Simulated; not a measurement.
Zinc-blende AlN (metastable phase), treated with G0W0@HSE06 (plane waves, hard PAW, contour deformation).

The same calculation (at the measured cell, 10.503 Å³/atom) with different numerical settings; throughout: k mesh 2×2×2:

| run | response cutoff (eV) | empty bands | quasiparticle gap on the mesh (eV) | quasiparticle gap at Γ (eV) | rough time |
|---|---|---|---|---|---|
| 1 | 100 | 88 | 4.234 | 5.783 | 10 core-s |
| 2 | 150 | 161 | 4.432 | 5.907 | 20 core-s |
| 3 | 200 | 248 | 4.536 | 5.960 | 30 core-s |
| 4 | 250 | 346 | 4.603 | 5.986 | 40 core-s |
| 5 | 300 | 455 | 4.650 | 6.005 | 40 core-s |
| 6 | 400 | 701 | 4.699 | 6.024 | 80 core-s |
| 7 | 500 | 980 | ? | ? | 2 core-min |

Problem. Complete the blanks.

Solution. 
- 7, quasiparticle gap on the mesh (eV): 4.722
- 7, quasiparticle gap at Γ (eV): 6.032

In the column quasiparticle gap on the mesh (eV) the first row differs from the last by -0.488 and the next to last by -0.023.

The last row is no converged limit: other settings stay fixed.

Note: GW on a hybrid start was not checked against another program.
